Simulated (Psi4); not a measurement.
**doublet [CHClF2]+: levels of theory compared**

We compute a comparison of 6 runs (U-r2SCAN/6-311+G**, U-wB97X-V/6-311+G**, UB3LYP/6-311+G**, UPBE0/6-311+G**, UTPSSh/6-311+G**, UMP3/6-311+G**) of doublet [CHClF2]+. 

Program for the calculation: Psi4 1.11.

2 further runs of the same task are left out: 2 set aside as unsound or not needed.

**1. The structure to begin with**

[CHClF2]+: 5 atoms, total charge +1, spin state doublet. SMILES of the parent species: `FC(F)Cl`. Geometry: relaxed at PBE0-D4/def2-TZVP. That shape belongs to the parent species and isn't relaxed for this state.

Bond lengths: F1–C2 1.334 Å, C2–F3 1.334 Å, C2–Cl4 1.763 Å, C2–H5 1.090 Å. Angles: F1–C2–F3 108.3°, F1–C2–Cl4 109.7°, F3–C2–Cl4 109.7°, F1–C2–H5 110.0°, F3–C2–H5 110.0°, Cl4–C2–H5 109.0°.

**2. Energy and gradient at U-r2SCAN/6-311+G(d,p) (run 1)**

calc.in

```
memory 1.6 GB

molecule {
  1 2
  F      0.038900    -0.568100     1.222300
  C      0.109400     0.023600     0.028300
  F      0.844200    -0.745900    -0.776900
  Cl    -1.511000     0.208900    -0.640800
  H      0.568600     1.007800     0.125800
  symmetry c1
  no_reorient
  no_com
}

set globals {
  basis 6-311+G**
  reference uks
  puream true
  e_convergence 1e-09
  d_convergence 1e-08
  scf_type pk
  dft_radial_points 99
  dft_spherical_points 590
  maxiter 100
}

e_tot, wfn = gradient("r2scan", return_wfn=True)
print_variables()
```

Run with:

```console
$ psi4 -i calc.in -o calc.out -n 1
```

calc.out:

```text
[...]
  Running in c1 symmetry.
[...]
  Nuclear repulsion =  168.406744960820134
[...]
  Multiplicity = 2
[...]
  Nalpha       = 21
  Nbeta        = 20
[...]
    Number of basis functions: 102
[...]
   @UKS iter   1:  -697.98945079224552    3.94408e-01   4.52881e-03 ADIIS/DIIS
[...]
   @UKS iter  20:  -698.08390699646498   -4.23370e-10   7.79619e-09 DIIS
[...]
   @S^2 Observed:                7.537658534E-01
[...]
    Orbital Energies [Eh]
    ---------------------
    Alpha Occupied:
       1A   -101.611070     2A    -24.788713     3A    -24.788683
       4A    -10.548443     5A     -9.765046     6A     -7.517942
       7A     -7.507269     8A     -7.497154     9A     -1.521340
      10A     -1.454963    11A     -1.189642    12A     -0.950816
      13A     -0.828600    14A     -0.805570    15A     -0.805022
      16A     -0.691679    17A     -0.675744    18A     -0.660812
      19A     -0.646680    20A     -0.626229    21A     -0.620908
    Alpha Virtual:
      22A     -0.309375    23A     -0.193785    24A     -0.173988
      25A     -0.153493    26A     -0.123677    27A     -0.080201
[...]
  @UKS Final Energy:  -698.08390699646498
   => Energetics <=
    Nuclear Repulsion Energy =            168.4067449608201343
    One-Electron Energy =               -1287.9786267223325922
    Two-Electron Energy =                 475.9650727419517580
    DFT Exchange-Correlation Energy =     -54.4770979769042185
    Empirical Dispersion Energy =           0.0000000000000000
    VV10 Nonlocal Energy =                  0.0000000000000000
    Total Energy =                       -698.0839069964649752
[...]
 Multipole Moments:
 ------------------------------------------------------------------------------------
     Multipole            Electronic (a.u.)      Nuclear  (a.u.)        Total (a.u.)
 ------------------------------------------------------------------------------------
 L = 1.  Multiply by 2.5417464519 to convert [e a0] to [Debye]
 Dipole X            :         29.8712485          -31.2071262           -1.3358777
 Dipole Y            :         14.1797033          -13.4648656            0.7148378
 Dipole Z            :         11.8246324          -12.4521613           -0.6275289
 Magnitude           :                                                    1.6399252
[...]
  -Total Gradient:
     Atom            X                  Y                   Z
    ------   -----------------  -----------------  -----------------
       1       -0.001394924497    -0.016024220368     0.008666761887
       2       -0.023806234313     0.074619585068    -0.016267184375
       3        0.003948100349    -0.017195785630    -0.004646106260
       4        0.019764735250    -0.015898044468     0.009372173295
       5        0.001075410578    -0.025380606471     0.002697504777
[...]
```

It took 1.8 min on 1 thread of Intel Xeon Platinum 8259CL at 2.50GHz (Skylake/Cascade Lake), shared host; peak memory 0.7 GiB.

**3. A single-point energy at U-wB97X-V/6-311+G(d,p) (run 2)**

job.dat

```
memory 1600 MB

molecule mol {
  1 2
  F
  C 1 R2
  F 2 R3 1 A3
  Cl 2 R4 3 A4 1 D4
  H 2 R5 3 A5 1 D5

  R2 = 1.334434
  R3 = 1.334319
  A3 = 108.25988
  R4 = 1.762875
  A4 = 109.74064
  D4 = -119.74614
  R5 = 1.090422
  A5 = 110.03349
  D5 = 120.27493
  symmetry c1
  no_reorient
  no_com
}

set reference uks
set puream true
set e_convergence 1e-09
set d_convergence 1e-08
set scf_type pk
set dft_radial_points 99
set dft_spherical_points 590
set maxiter 100

energy_value, wavefunction = energy("wb97x-v/6-311+G**", return_wfn=True)
print_variables()
```

Run with:

```console
$ psi4 job.dat job.out -n 1
```

job.out:

```text
[...]
  Running in c1 symmetry.
[...]
  Nuclear repulsion =  168.406760218240436
[...]
  Multiplicity = 2
[...]
  Nalpha       = 21
  Nbeta        = 20
[...]
    Number of basis functions: 102
[...]
   @UKS iter   1:  -697.96782550803391    2.76582e-01   4.63990e-03 ADIIS/DIIS
[...]
   @UKS iter  18:  -698.06301158529072   -6.93490e-12   9.44415e-09 DIIS
[...]
   @S^2 Observed:                7.527768552E-01
[...]
    Orbital Energies [Eh]
    ---------------------
    Alpha Occupied:
       1A   -101.967207     2A    -25.043050     3A    -25.043011
       4A    -10.777167     5A     -9.986831     6A     -7.752033
       7A     -7.738427     8A     -7.728350     9A     -1.678684
      10A     -1.608105    11A     -1.377298    12A     -1.102540
      13A     -0.974550    14A     -0.953242    15A     -0.944208
      16A     -0.846108    17A     -0.822979    18A     -0.803038
      19A     -0.789208    20A     -0.767279    21A     -0.754809
    Alpha Virtual:
      22A     -0.193443    23A     -0.113975    24A     -0.084054
      25A     -0.078252    26A     -0.066496    27A     -0.043194
[...]
  @UKS Final Energy:  -698.06301158529072
   => Energetics <=
    Nuclear Repulsion Energy =            168.4067602182404357
    One-Electron Energy =               -1287.6822888552349013
    Two-Electron Energy =                 461.3515795430822664
    DFT Exchange-Correlation Energy =     -40.3092590115687841
    Empirical Dispersion Energy =           0.0000000000000000
    VV10 Nonlocal Energy =                  0.1701965201902770
    Total Energy =                       -698.0630115852907238
[...]
 Multipole Moments:
 ------------------------------------------------------------------------------------
     Multipole            Electronic (a.u.)      Nuclear  (a.u.)        Total (a.u.)
 ------------------------------------------------------------------------------------
 L = 1.  Multiply by 2.5417464519 to convert [e a0] to [Debye]
 Dipole X            :          1.3958545           -1.0749168            0.3209377
 Dipole Y            :          0.1932539            1.0395051            1.2327590
 Dipole Z            :          0.1399235            0.7516444            0.8915679
 Magnitude           :                                                    1.5548598
[...]
```

Wall time 2.4 min (1 thread of Intel Xeon Platinum 8259CL at 2.50GHz (Skylake/Cascade Lake), shared host); peak memory 0.77 GiB.

**4. Energy and forces at UB3LYP/6-311+G(d,p) (run 3)**

chclf2.xyz

```xyz
5
CHClF2
F      0.038900    -0.568100     1.222300
C      0.109400     0.023600     0.028300
F      0.844200    -0.745900    -0.776900
Cl    -1.511000     0.208900    -0.640800
H      0.568600     1.007800     0.125800
```

chclf2.py

```python
import psi4

psi4.set_memory('1600 MB')
psi4.set_num_threads(1)
psi4.set_output_file('chclf2.out', False)

with open('chclf2.xyz') as f:
    atoms = ''.join(f.readlines()[2:])
m = psi4.geometry('1 2\n' + atoms + 'symmetry c1')

options = {'basis': '6-311+G**', 'reference': 'uks', 'puream': True, 'e_convergence': 1e-09, 'd_convergence': 1e-08, 'scf_type': 'pk', 'dft_radial_points': 99, 'dft_spherical_points': 590, 'maxiter': 100}
psi4.set_options(options)

e, wfn = psi4.gradient('b3lyp', return_wfn=True)
psi4.oeprop(wfn, 'QUADRUPOLE', 'WIBERG_LOWDIN_INDICES', 'DIPOLE', title='B3LYP')
print('gradient / Eh bohr^-1')
print(e.np.round(6))
print(f'energy = {wfn.energy():.10f} Eh')
for k, v in sorted(psi4.core.scalar_variables().items()):
    print(f'{k:45s} {v:18.10f}')
```

Run with:

```console
$ python chclf2.py
```

chclf2.out:

```text
[...]
  Running in c1 symmetry.
[...]
  Nuclear repulsion =  168.406744960820134
[...]
  Multiplicity = 2
[...]
  Nalpha       = 21
  Nbeta        = 20
[...]
    Number of basis functions: 102
[...]
   @UKS iter   1:  -698.14401451008848    3.66380e-01   4.55235e-03 DIIS/ADIIS
[...]
   @UKS iter  17:  -698.22772555950269   -8.29914e-12   8.21785e-09 DIIS
[...]
   @S^2 Observed:                7.527953628E-01
[...]
    Orbital Energies [Eh]
    ---------------------
    Alpha Occupied:
       1A   -101.966271     2A    -24.974605     3A    -24.974570
       4A    -10.685568     5A     -9.876116     6A     -7.647458
       7A     -7.634948     8A     -7.625226     9A     -1.558561
      10A     -1.490993    11A     -1.240755    12A     -0.986359
      13A     -0.865925    14A     -0.843796    15A     -0.841059
      16A     -0.733022    17A     -0.716296    18A     -0.700782
      19A     -0.686728    20A     -0.662316    21A     -0.660771
    Alpha Virtual:
      22A     -0.292022    23A     -0.185784    24A     -0.176261
      25A     -0.146393    26A     -0.142690    27A     -0.100945
[...]
  @UKS Final Energy:  -698.22772555950269
   => Energetics <=
    Nuclear Repulsion Energy =            168.4067449608201343
    One-Electron Energy =               -1287.9492527493830494
    Two-Electron Energy =                 465.3740254718417191
    DFT Exchange-Correlation Energy =     -44.0592432427814842
    Empirical Dispersion Energy =           0.0000000000000000
    VV10 Nonlocal Energy =                  0.0000000000000000
    Total Energy =                       -698.2277255595026872
[...]
  -Total Gradient:
     Atom            X                  Y                   Z
    ------   -----------------  -----------------  -----------------
       1        0.002177027277    -0.013379072697     0.008791846067
       2       -0.039688933541     0.062937826203    -0.021638616327
       3        0.006779432390    -0.014374709463    -0.002665342892
       4        0.027095525576    -0.013427599040     0.012110072907
       5        0.003671356560    -0.021734324725     0.003413948707
[...]
 Multipole Moments:
 ------------------------------------------------------------------------------------
     Multipole            Electronic (a.u.)      Nuclear  (a.u.)        Total (a.u.)
 ------------------------------------------------------------------------------------
 L = 1.  Multiply by 2.5417464519 to convert [e a0] to [Debye]
 Dipole X            :         -1.1117215            0.3419783           -0.7697432
 Dipole Y            :         -0.5010404            1.6382840            1.1372437
 Dipole Z            :         -0.4034064           -0.0079884           -0.4113948
 Magnitude           :                                                    1.4335528
 L = 2.  Multiply by 1.3450342976 to convert [e a0^2] to [Debye ang]
 Quadrupole XX       :       -154.3893622          139.7836488          -14.6057133
 Quadrupole XY       :         48.7156921          -48.0003274            0.7153647
[...]
```

The script printed:

```text
gradient / Eh bohr^-1
[[ 0.002177 -0.013379  0.008792]
 [-0.039689  0.062938 -0.021639]
 [ 0.006779 -0.014375 -0.002665]
 [ 0.027096 -0.013428  0.01211 ]
 [ 0.003671 -0.021734  0.003414]]
energy = -698.2277255595 Eh
CURRENT ENERGY                                   -698.2277255595
CURRENT REFERENCE ENERGY                         -698.2277255595
DD SOLVATION ENERGY                                 0.0000000000
DFT FUNCTIONAL TOTAL ENERGY                      -698.2277255595
DFT TOTAL ENERGY                                 -698.2277255595
DFT VV10 ENERGY                                     0.0000000000
DFT XC ENERGY                                     -44.0592432428
GRID ELECTRONS ALPHA                               20.9999999524
GRID ELECTRONS BETA                                19.9999999405
GRID ELECTRONS TOTAL                               40.9999998929
NUCLEAR REPULSION ENERGY                          168.4067449608
ONE-ELECTRON ENERGY                             -1287.9492527494
PCM POLARIZATION ENERGY                             0.0000000000
PE ENERGY                                           0.0000000000
SCF ITERATION ENERGY                             -698.2277255595
SCF ITERATIONS                                     17.0000000000
SCF TOTAL ENERGY                                 -698.2277255595
TWO-ELECTRON ENERGY                               465.3740254718
XC GRID RADIAL POINTS                              99.0000000000
XC GRID SPHERICAL POINTS                          590.0000000000
XC GRID TOTAL POINTS                           282278.0000000000
```

Run time: 50 s. Hardware: 1 thread of Intel Xeon Platinum 8259CL at 2.50GHz (Skylake/Cascade Lake), shared host; peak memory 0.65 GiB.

Runs 4 to 5 aren't shown in full; the table further down has their settings and results.

**5. A single-point energy at UMP3/6-311+G(d,p) (run 6)**

chclf2.xyz is that of step 4.

run.py

```python
import numpy as np
from ase.calculators.psi4 import Psi4
from ase.io import read

mol = read('chclf2.xyz')
calc = Psi4(atoms=mol, method='mp3', basis='6-311+G**', memory='1600MB', num_threads=1, charge=1, multiplicity=2, label='chclf2', reference='uhf')
calc.psi4.set_options({'puream': True, 'e_convergence': 1e-09, 'd_convergence': 1e-08, 'scf_type': 'pk', 'num_frozen_docc': 8, 'maxiter': 100, 'mp_type': 'conv'})
mol.calc = calc

print(f'energy: {mol.get_potential_energy():.6f} eV')
```

Run with:

```console
$ python run.py
```

chclf2.dat:

```text
[...]
  Running in c1 symmetry.
[...]
  Nuclear repulsion =  168.406744960820134
[...]
  Multiplicity = 2
[...]
  Nalpha       = 21
  Nbeta        = 20
[...]
    Number of basis functions: 102
[...]
   @UHF iter   1:  -696.30723697336657    1.71944e-01   5.15427e-03 DIIS/ADIIS
[...]
   @UHF iter  18:  -696.46989894465196   -3.75167e-12   8.93678e-09 DIIS
[...]
   @S^2 Observed:                7.581283911E-01
[...]
    Orbital Energies [Eh]
    ---------------------
    Alpha Occupied:
       1A   -105.282061     2A    -26.582082     3A    -26.582038
       4A    -11.753530     5A    -11.004988     6A     -8.490987
       7A     -8.467482     8A     -8.464027     9A     -1.945052
      10A     -1.872999    11A     -1.558658    12A     -1.222848
      13A     -1.072112    14A     -1.041637    15A     -1.035018
      16A     -0.939805    17A     -0.929594    18A     -0.892203
      19A     -0.890243    20A     -0.847408    21A     -0.830734
    Alpha Virtual:
      22A     -0.127539    23A     -0.104631    24A     -0.067700
      25A     -0.059375    26A     -0.048648    27A     -0.026091
[...]
  @UHF Final Energy:  -696.46989894465196
   => Energetics <=
    Nuclear Repulsion Energy =            168.4067449608201343
    One-Electron Energy =               -1287.5468107177207457
    Two-Electron Energy =                 422.6701668122486808
    Total Energy =                       -696.4698989446519590
  UHF NO Occupations:
  HONO-2 :   19  A 1.9995429
  HONO-1 :   20  A 1.9967066
[...]
 Multipole Moments:
 ------------------------------------------------------------------------------------
     Multipole            Electronic (a.u.)      Nuclear  (a.u.)        Total (a.u.)
 ------------------------------------------------------------------------------------
 L = 1.  Multiply by 2.5417464519 to convert [e a0] to [Debye]
 Dipole X            :         -1.4383546            0.3419783           -1.0963764
 Dipole Y            :         -0.3603523            1.6382840            1.2779317
 Dipole Z            :         -0.5475120           -0.0079884           -0.5555004
 Magnitude           :                                                    1.7730570
[...]
	SCS-MP2 Total Energy (a.u.)        :  -697.11595265484505
	SOS-MP2 Total Energy (a.u.)        :  -697.10542431867452
[...]
	SOS-PI-MP2 Total Energy (a.u.)     :  -697.15431088590697
[...]
	MP2 Total Energy (a.u.)            :  -697.13700932718609
[...]
	SCS-MP3 Total Energy (a.u.)        :  -697.11878884183977
[...]
	MP3 Total Energy (a.u.)            :  -697.14835407516500
[...]
```

Standard output:

```text
energy: -18970.372979 eV
```

It took 39 s on 1 thread of Intel Xeon Platinum 8259CL at 2.50GHz (Skylake/Cascade Lake), shared host; peak memory 0.89 GiB.

**6. The series**

```csv
run,level,task,frozen core orbitals,energy (Eh),HOMO energy (eV),LUMO energy (eV),⟨S²⟩,wall time
1,U-r2SCAN/6-311+G**,gradient,0,-698.083907,-16.61,-16.02,0.754,1.8 min
2,U-wB97X-V/6-311+G**,energy,0,-698.063012,-20.39,-13.05,0.753,2.4 min
3,UB3LYP/6-311+G**,gradient,0,-698.227726,-17.76,-15.59,0.753,50 s
4,UPBE0/6-311+G**,gradient,0,-697.828371,-17.99,-15.25,0.753,44 s
5,UTPSSh/6-311+G**,energy,0,-698.226893,-17.07,-15.76,0.753,2.4 min
6,UMP3/6-311+G**,energy,8,-697.148354,-22.38,-10.17,0.758,39 s
```

**7. What came out**

| quantity | value |
| --- | --- |
| run 6: total energy | -697.14835 Eh |
| run 6: HOMO energy (Hartree–Fock orbitals) (highest over α and β) | -22.38 eV |
| run 6: LUMO energy (Hartree–Fock orbitals) (lowest over α and β) | -10.17 eV |
| run 6: correlation energy (8 core orbitals frozen) | -678.5 mEh |
| run 6: ⟨S²⟩ of the reference determinant | 0.758 |

What this shows: Totals of different functionals can't be ranked against each other. All runs together took 8.9 min, the longest 2.4 min.
